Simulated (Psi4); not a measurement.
# CCl2 (dichloromethylene): r2SCAN/def2-TZVPD (sweep point 3)

Aim: the vertical singlet–triplet gap of CCl2 (dichloromethylene) at r2SCAN/def2-TZVPD (sweep point 3), from 2 runs. 

The calculation is run with Psi4 1.11.

4 further runs of the same task are left out: 4 set aside as unsound or not needed.

## (1) Starting point

CCl2: 3 atoms, total charge 0, spin state singlet. As SMILES, `Cl[C]Cl`. Geometry: relaxed at PBE0-D4/def2-TZVP.

Bond lengths: Cl1–C2 1.708 Å, C2–Cl3 1.708 Å. Angles: Cl1–C2–Cl3 109.5°.

## (2) The energy at r2SCAN/def2-TZVPD (sweep point 3)

calc.in reads:

```
memory 1.6 GB

molecule {
  Cl     1.236700    -0.329300     0.644300
  C     -0.231600    -0.585100    -0.189800
  Cl    -1.005100     0.914500    -0.454500
  units angstrom
  symmetry c1
}

set {
  reference rks
  puream true
  scf_type pk
  dft_radial_points 35
  dft_spherical_points 110
}

e_tot = energy('r2scan/def2-TZVPD')
```

Started as:

```
$ psi4 -n 1 calc.in calc.out
```

calc.out, shortened:

```text
[...]
  Running in c1 symmetry.
[...]
  Nuclear repulsion =  118.034069031944654
[...]
  Multiplicity = 1
[...]
  Nalpha       = 20
  Nbeta        = 20
[...]
    Number of basis functions: 129
[...]
   @RKS iter   1:  -958.27026839184566   -1.22164e-02   3.71605e-03 DIIS/ADIIS
[...]
   @RKS iter   8:  -958.36463368111549   -1.31377e-07   3.75870e-07 DIIS
[...]
    Orbital Energies [Eh]
    ---------------------
    Doubly Occupied:
       1A   -101.228158     2A   -101.228137     3A    -10.186688
       4A     -9.409726     5A     -9.409708     6A     -7.152073
       7A     -7.152054     8A     -7.147479     9A     -7.147460
      10A     -7.143618    11A     -7.143599    12A     -0.907327
      13A     -0.826647    14A     -0.582749    15A     -0.452102
      16A     -0.399528    17A     -0.393491    18A     -0.336666
      19A     -0.308213    20A     -0.238231
[...]
  @RKS Final Energy:  -958.36463368111549
   => Energetics <=
    Nuclear Repulsion Energy =            118.0340690319446537
    One-Electron Energy =               -1556.0262776943548033
    Two-Electron Energy =                 541.3875106772688923
    DFT Exchange-Correlation Energy =     -61.7599356959742352
    Empirical Dispersion Energy =           0.0000000000000000
    VV10 Nonlocal Energy =                  0.0000000000000000
    Total Energy =                       -958.3646336811154924
[...]
 Multipole Moments:
 ------------------------------------------------------------------------------------
     Multipole            Electronic (a.u.)      Nuclear  (a.u.)        Total (a.u.)
 ------------------------------------------------------------------------------------
 L = 1.  Multiply by 2.5417464519 to convert [e a0] to [Debye]
 Dipole X            :          0.3191441           -0.1183992            0.2007449
 Dipole Y            :          0.6372300           -0.2363729            0.4008571
 Dipole Z            :         -0.0000000            0.0000000           -0.0000000
 Magnitude           :                                                    0.4483134
[...]
```

Wall time 7.5 s (1 thread of Intel Xeon Platinum 8488C (Sapphire Rapids), shared host); peak memory 0.83 GiB.

## (3) The triplet

job.dat reads:

```
memory 1.6 GB

molecule {
  0 3
  Cl     1.236700    -0.329300     0.644300
  C     -0.231600    -0.585100    -0.189800
  Cl    -1.005100     0.914500    -0.454500
  symmetry c1
}

set {
  reference uks
  puream true
  scf_type pk
  dft_radial_points 35
  dft_spherical_points 110
  maxiter 150
}

energy_value, wavefunction = energy('r2scan/def2-TZVPD', return_wfn=True)
```

Started as:

```
$ psi4 -i job.dat -o job.out -n 1
```

job.out, shortened:

```text
[...]
  Running in c1 symmetry.
[...]
  Nuclear repulsion =  118.034069031944654
[...]
  Multiplicity = 3
[...]
  Nalpha       = 21
  Nbeta        = 19
[...]
    Number of basis functions: 129
[...]
   @UKS iter   1:  -958.19304042847023    6.50115e-02   4.11159e-03 DIIS/ADIIS
[...]
   @UKS iter  10:  -958.33337720730242   -1.63998e-08   2.26008e-07 DIIS
[...]
   @S^2 Observed:                2.011033945E+00
[...]
    Orbital Energies [Eh]
    ---------------------
    Alpha Occupied:
       1A   -101.222873     2A   -101.222858     3A    -10.188475
       4A     -9.402745     5A     -9.402732     6A     -7.147426
       7A     -7.147413     8A     -7.138530     9A     -7.138517
      10A     -7.138118    11A     -7.138105    12A     -0.903550
      13A     -0.821942    14A     -0.596535    15A     -0.453611
      16A     -0.414817    17A     -0.405363    18A     -0.327230
      19A     -0.304613    20A     -0.295405    21A     -0.203556
    Alpha Virtual:
      22A     -0.035449    23A      0.000856    24A      0.028883
      25A      0.051669    26A      0.055777    27A      0.059494
[...]
  @UKS Final Energy:  -958.33337720730242
   => Energetics <=
    Nuclear Repulsion Energy =            118.0340690319446537
    One-Electron Energy =               -1556.2419227007630980
    Two-Electron Energy =                 541.6894146595429902
    DFT Exchange-Correlation Energy =     -61.8149381980269439
    Empirical Dispersion Energy =           0.0000000000000000
    VV10 Nonlocal Energy =                  0.0000000000000000
    Total Energy =                       -958.3333772073024193
[...]
 Multipole Moments:
 ------------------------------------------------------------------------------------
     Multipole            Electronic (a.u.)      Nuclear  (a.u.)        Total (a.u.)
 ------------------------------------------------------------------------------------
 L = 1.  Multiply by 2.5417464519 to convert [e a0] to [Debye]
 Dipole X            :          0.1385208           -0.1183992            0.0201216
 Dipole Y            :          0.2765571           -0.2363729            0.0401842
 Dipole Z            :          0.0000000            0.0000000            0.0000000
 Magnitude           :                                                    0.0449405
[...]
```

Run time: 8.7 s. Hardware: 1 thread of Intel Xeon Platinum 8488C (Sapphire Rapids), shared host; peak memory 0.83 GiB.

## (4) Summary of results

At r2SCAN/def2-TZVPD (sweep point 3):

| quantity | value |
| --- | --- |
| singlet: total energy | -958.36463 Eh |
| singlet: dipole moment | 1.14 D |
| singlet: HOMO energy | -6.48 eV |
| singlet: LUMO energy | -4.26 eV |
| singlet: HOMO–LUMO gap | 2.22 eV |
| triplet: total energy | -958.33338 Eh |
| triplet: dipole moment | 0.11 D |
| triplet: HOMO energy (highest over α and β) | -5.54 eV |
| triplet: LUMO energy (lowest over α and β) | -4.69 eV |
| triplet: ⟨S²⟩ | 2.011 |
| vertical energy of the triplet above the singlet | 0.851 eV |

**Reading.** At this shape the triplet lies 0.85 eV (19.6 kcal/mol) above the singlet.
